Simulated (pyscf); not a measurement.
H₃C–Sb(CH₃)–NH₂ (SMILES [CH3][Sb]([CH3])[NH2]) + CH₄ (SMILES C) -> H₃C–Sb(CH₃)–CH₃ (SMILES [CH3][Sb]([CH3])[CH3]) + NH₃ (SMILES N) (four-centre exchange; singlet surface; N–Sb, C–H broken, C–Sb, H–N formed). PySCF, gas phase, ωB97X-D3(BJ)/def2-SVP geometries. Energies in kcal/mol from the separated reactants.

```tsv
level	barrier	reaction energy
ωB97X-D3(BJ)/def2-TZVP	52.3	+4.2
PBE/def2-TZVP	(withheld)	+4.5
r²SCAN/def2-TZVP	49.3	+4.8
PBE0-D3(BJ)/def2-TZVP	48.3	+3.6
M06-2X/def2-TZVP	(withheld)	(withheld)
HF/def2-TZVP	72.1	+5.5
```

Some entries are withheld; supply them.


- PBE/def2-TZVP, barrier: 46.6
- M06-2X/def2-TZVP, barrier: 51.7
- M06-2X/def2-TZVP, reaction energy: +6.0

The functionals in the table span 5.7 kcal/mol in this barrier, from PBE to ωB97X-D3(BJ)/def2-TZVP. One saddle was located; it need not be the lowest between these sides. Elements past Kr carry the def2 core potentials, without spin-orbit coupling.
